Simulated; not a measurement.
`C=C(F)OC` → `[CH2]` (triplet) + `C=C(O)F` at 400 K and 1 bar (formal loss of a carbene).

Gas-phase electronic energies from the program, PBE0-D4/def2-TZVP geometries. CCSD(T)/CBS adds triple-zeta CCSD(T) − MP2 to the extrapolated MP2 energy (def2 sets, frozen cores). This one scheme is used for every species. Triplets are unrestricted, without spin–orbit coupling. Each species was taken in one conformer, which may not be the lowest.

| species | CCSD(T)/CBS energy (Eh) | H − E (kJ/mol) | S (J/(mol·K)) |
| --- | --- | --- | --- |
| `C=C(F)OC` | -292.08549 | 229.9 | 341.1 |
| `[CH2]` (triplet) | -39.09499 | 59.0 | 205.7 |
| `C=C(O)F` | -252.84296 | 149.4 | 306.1 |

H − E and S are ideal-gas, rigid-rotor, harmonic terms from PBE0-D4/def2-TZVP, for one conformer and one mirror image of each species, with the whole ground term of open shells counted as degenerate. 1 Eh = 2625.50 kJ/mol, R = 8.31446 J/(mol·K).

Question: By hand: ΔE, ΔH, ΔS and ΔG.

Answer: ΔE = (-39.09499) + (-252.84296) − (-292.08549) = 0.14754 Eh = 387.4 kJ/mol. Δ(H − E) = 59.0 + 149.4 − 229.9 = -21.5, so ΔH = 365.9 kJ/mol. ΔS = 205.7 + 306.1 − 341.1 = 170.7 J/(mol·K). ΔG = 365.9 − 400 × (170.7)/1000 = 297.6 kJ/mol.

Question: By hand: the equilibrium constant, and the temperature at which ΔG would vanish if ΔH and ΔS stayed fixed.

Answer: log₁₀ K = −ΔG/(RT ln 10) = -38.9. ΔG = 0 at ΔH/ΔS = 2144 K.

The number of gas molecules changes by +1, which sets the sign of ΔS. A doubt of 5 kJ/mol in ΔE shifts log₁₀ K by 0.7 here. Other conformers and mirror images would add mixing entropy, several J/(mol·K) or more a flexible species. A triplet takes part, so the spin changes. These are equilibria of isolated gas molecules and say nothing of rates. Largest T1 diagnostic: 0.012 (customary marks: 0.02 for closed shells, 0.045 for open ones).

Wall times of runs on species here (3 to 10 atoms): PBE0-D4/def2-TZVP relaxation (3 runs), 2.4 to 55 s each; PBE0-D4/def2-TZVP vibrational analysis (3 runs), 1.9 to 99 s each. They ran on 2 to 4 threads of various AMD EPYC, Arm Neoverse and Intel Xeon processors. The hosts were shared with other jobs. The program was a development build.
